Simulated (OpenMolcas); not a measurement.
# SiH3O (SMILES [O][SiH3]): levels of theory compared

Wanted: a comparison of 3 runs (ROHF/STO-3G, UB3LYP/STO-3G, ROMP2/STO-3G) of SiH3O. 

The calculation is run with OpenMolcas 26.06.

### Step 1. The molecule

The species is SiH3O (5 atoms), meant as a doublet with charge 0. As SMILES, `[O][SiH3]`. The Si2–H5 distance was set to 2.992 Å, away from the relaxed value. At this shape the atoms don't form one bonded unit as the SMILES string has it.

Bond lengths: O1–Si2 1.530 Å, Si2–H3 1.490 Å, Si2–H4 1.494 Å. Angles: O1–Si2–H3 115.3°, O1–Si2–H4 114.5°, H3–Si2–H4 104.6°.

### Step 2. A single-point energy at ROHF/STO-3G (run 1)

Input file geom.xyz:

```xyz
5

O     -2.399695    -0.850298     0.545596
Si    -1.048935    -1.110308    -0.124744
H     -1.103735    -1.360548    -1.592104
H     -0.297195    -2.277408     0.428316
H      0.917210     1.125960     0.164480
```

Input file step1.input:

```
>>> EXPORT MOLCAS_PRINT=2

&GATEWAY
  BASLIB=$CurrDir
  COORD=geom.xyz
  BASIS=STO-3G
  GROUP=NoSym

&SEWARD

&SCF
  UHF
  SPIN=2
  SCRAMBLE=0.25
  PRORBITALS=1 1

&RASSCF
  FILEORB=$Project.UnaOrb
  SPIN=2
  NACTEL=1 0 0
  INACTIVE=12
  RAS2=1
  OUTORBITALS=Canonical
  ORBLISTING=Nothing
```

The basis set STO-3G is read from a file made from the Basis Set Exchange's data (not shown).

On the command line:

```
export MOLCAS_MEM=1860
pymolcas step1.input > step1.log
```

Log:

```text
--- Start Module: gateway ---
[...]
--- Stop Module: gateway /rc=_RC_ALL_IS_WELL_ ---
[...]
      Basis functions           17
[...]
--- Start Module: scf ---
[...]
       Convergence after  25 Iterations
[...]
::    Total SCF energy                               -360.9533916030
[...]
      Total spin, S                                     0.5002741391
[...]
--- Stop Module: scf /rc=_RC_ALL_IS_WELL_ ---
--- Start Module: rasscf ---
[...]
      Number of active orbitals                  1
[...]
      Spin quantum number                      0.5
[...]
      Active orbitals                            1
[...]
      Number of CSFs                             1
[...]
      Number of root(s) required                 1
[...]
      Convergence after  4 iterations
[...]
      printout of CI-coefficients larger than  0.05 for root  1
      energy=    -360.953436
      conf/sym  1     Coeff  Weight
             1  u   1.00000 1.00000
      Natural orbitals and occupation numbers for root  1
      sym 1:   1.000000
      ************************************************************************************************************************
      *                                                    Final results                                                     *
[...]
::    RASSCF root number  1 Total energy:   -360.95343646
[...]
      Total electronic charge=   25.000000
      Total            charge=   -0.000000
[...]
      Dipole Moment (debye):
      Origin of the operator (angstrom)=   -1.4516   -1.0043    0.0900
                   X=  1.9653E+00               Y=  2.1060E-01               Z= -7.3358E-01           Total=  2.1083E+00
      Quadrupole Moment (debye*angstrom):
[...]
--- Stop Module: rasscf /rc=_RC_ALL_IS_WELL_ ---
[...]
```

Wall time 2.6 s (1 thread of Arm Neoverse V1, shared host); peak memory 0.37 GiB.

### Step 3. A single-point energy at UB3LYP/STO-3G (run 2)

geom.xyz is that of step 2.

Input file run.input:

```
* H3OSi Kohn-Sham DFT
>>> EXPORT MOLCAS_PRINT=2
&gateway
baslib=$CurrDir
coord=geom.xyz
basis=STO-3G
group=NoSym
&seward
gridinput
Grid=UltraFine
End of Grid
&scf
uhf
spin=2
ksdft=B3LYP
thresholds=1e-10 1e-07 1e-07 1e-05
prorbitals=1 1
```

The basis set STO-3G is read from a file made from the Basis Set Exchange's data (not shown).

On the command line:

```
export MOLCAS_MEM=1860
pymolcas run.input > run.log
```

Log:

```text
--- Start Module: gateway ---
[...]
--- Stop Module: gateway /rc=_RC_ALL_IS_WELL_ ---
--- Start Module: seward ---
[...]
      Basis functions           17
--- Stop Module: seward /rc=_RC_ALL_IS_WELL_ ---
--- Start Module: scf ---
[...]
       Convergence after  19 Iterations
[...]
::    Total KS-DFT energy                            -361.8869944332
[...]
      Total spin, S                                     0.5164817108
[...]
      Total electronic charge=   25.000000
      Total            charge=   -0.000000
[...]
      Dipole Moment (debye):
      Origin of the operator (angstrom)=   -1.4516   -1.0043    0.0900
                   X=  1.6334E+00               Y=  3.0430E-01               Z= -5.5189E-01           Total=  1.7508E+00
      Quadrupole Moment (debye*angstrom):
[...]
--- Stop Module: scf /rc=_RC_ALL_IS_WELL_ ---
[...]
```

Run time: 9.3 s. Hardware: 1 thread of Arm Neoverse V1, shared host; peak memory 0.37 GiB.

### Step 4. A single-point energy at ROMP2/STO-3G (run 3)

geom.xyz is that of step 3.

Input file run.inp:

```
&GATEWAY
BasLib = $CurrDir
Coord = geom.xyz
Basis = STO-3G
Group = NoSym
&SEWARD
&SCF
UHF
Spin = 2
Thresholds = 1e-10 1e-07 1e-07 1e-05
PrOrbitals = 1 1
&RASSCF
FileOrb = $Project.UnaOrb
Spin = 2
Nactel = 1 0 0
Inactive = 12
Ras2 = 1
OutOrbitals = Canonical
OrbListing = Nothing
&CASPT2
IPEA = 0.0
Frozen = 6
```

The basis set STO-3G is read from a file made from the Basis Set Exchange's data (not shown).

On the command line:

```
export MOLCAS_MEM=1860
pymolcas run.inp > run.log
```

Log:

```text
--- Start Module: gateway ---
[...]
--- Stop Module: gateway /rc=_RC_ALL_IS_WELL_ ---
[...]
      Basis functions           17
[...]
       Convergence after  66 Iterations
[...]
::    Total SCF energy                               -360.9533916030
[...]
      Total spin, S                                     0.5002742238
[...]
--- Start Module: rasscf ---
[...]
      Number of active orbitals                  1
[...]
      Spin quantum number                      0.5
[...]
      Active orbitals                            1
[...]
      Number of CSFs                             1
[...]
      Number of root(s) required                 1
[...]
      Convergence after  4 iterations
[...]
      printout of CI-coefficients larger than  0.05 for root  1
      energy=    -360.953436
      conf/sym  1     Coeff  Weight
             1  u   1.00000 1.00000
      Natural orbitals and occupation numbers for root  1
      sym 1:   1.000000
      ************************************************************************************************************************
      *                                                    Final results                                                     *
[...]
::    RASSCF root number  1 Total energy:   -360.95343646
[...]
      Total electronic charge=   25.000000
      Total            charge=   -0.000000
[...]
      Dipole Moment (debye):
      Origin of the operator (angstrom)=   -1.4516   -1.0043    0.0900
                   X=  1.9653E+00               Y=  2.1057E-01               Z= -7.3350E-01           Total=  2.1083E+00
      Quadrupole Moment (debye*angstrom):
[...]
--- Stop Module: rasscf /rc=_RC_ALL_IS_WELL_ ---
--- Start Module: caspt2 ---
[...]
 ###    WARNING: User changed nr of frozen orbitals.                         ###
 ###############################################################################
[...]
      E2 (Variational):          -0.1220928959
      Total energy:            -361.0755293547
[...]
      Reference weight:           0.92223
[...]
::    CASPT2 Root  1     Total energy:   -361.07552935
[...]
--- Stop Module: caspt2 /rc=_RC_ALL_IS_WELL_ ---
[...]
```

It took 3.6 s on 1 thread of Arm Neoverse V1, shared host; peak memory 0.37 GiB.

### Step 5. All runs side by side

| run | level | scramble | integration grid | SCF convergence threshold | energy (Eh) | dipole moment (D) | wall time |
| --- | --- | --- | --- | --- | --- | --- | --- |
| 1 | ROHF/STO-3G | 0.25 | – | – | -360.953436 | 2.11 | 2.6 s |
| 2 | UB3LYP/STO-3G | – | UltraFine | 1e-10 | -361.886994 | 1.75 | 9.3 s |
| 3 | ROMP2/STO-3G | – | – | 1e-10 | -361.075529 | – | 3.6 s |

### Step 6. What came out

| quantity | value |
| --- | --- |
| run 3: total energy | -361.07553 Eh |

In runs 1, 2, 3 the basis is minimal, so dipoles, gaps and forces are rough. All runs together took 16 s, the longest 9.3 s.
